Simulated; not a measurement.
Basis-set extrapolation for C5H5N, SMILES `C#CCNC#C` (PBE0-D4/def2-TZVP geometry, frozen core, the Gaussian-basis code of the program). Multiplicity 1, RHF reference.

```tsv
	def2-TZVPP	def2-QZVPP
HF	-246.642809	-246.653244
MP2 correlation	-0.971773	-1.035857
CCSD(T) correlation	-1.047544	not run
```

Energies in hartree. Use E(X) = E(∞) + A·exp(−7.88·√X) for Hartree–Fock and E(X) = E(∞) + B·X^(−2.97) for correlation, with X = 3 and 4, and add CCSD(T) minus MP2 of the smaller set to the MP2 limit.

What is the CCSD(T) energy at the basis-set limit?

HF limit: -246.653244 + (-0.010435) × 0.13774 = -246.65468. MP2 limit: -1.035857 + (-0.064084) × 0.74074 = -1.08333. Higher-order term: -1.047544 − (-0.971773) = -0.07577. Total: -247.81378 hartree, 324.1 kJ/mol below CCSD(T)/def2-TZVPP.

Wall times of runs on this molecule (11 atoms): PBE0-D4/def2-TZVPP single point, 2.7 s; CCSD(T)/def2-TZVPP single point, 2.9 min. They ran on 4 threads of Arm Neoverse V1. The hosts were shared, so the times are rough. The program was a development build.
